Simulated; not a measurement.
Results of PBEsol-D3(BJ) (PAW) for rock-salt CsF.

Run with plane-wave cutoff 520 eV, 10×10×10 k mesh, Fermi–Dirac smearing 0.01 eV, scalar-relativistic PAW data made under PBE.

Pressure at four volumes; x = ln(V/25.351 Å³). One pressure is withheld.

```
V (Å³/atom)        x  P (GPa)
-----------  -------  -------
23.830       -0.0619        ?
24.337       -0.0408    1.356
25.351        0.0000    0.025
26.872        0.0583   -1.437
```

Problem. Pass a parabola P(x) through the three rows shown, estimate the bulk modulus and its pressure derivative near zero pressure, and predict the withheld pressure.

Solution. Slopes between the rows: (0.025 − (1.356))/(0.0000 − (-0.0408)) = -32.62 and (-1.437 − (0.025))/(0.0583 − (0.0000)) = -25.08 GPa. Their difference over the span 0.0991 is c = 7.54/0.0991 = 76.1 GPa, so P(x) = 1.356 + (-32.62)(x − (-0.0408)) + 76.1 (x − (-0.0408))(x − (0.0000)). At the middle row B = −dP/dx = −[-32.62 + 76.1 × 0.0408] = 29.5 GPa, and B′ = dB/dP = 2c/B = 5.2. At x = -0.0619 the parabola gives 2.144 GPa; the run gives 2.157 GPa. The Birch–Murnaghan fit to the energies at all volumes has B0 = 29.1 GPa and B′ = 5.3.

Spin–orbit coupling is not included.

The program is a code for electronic structure.
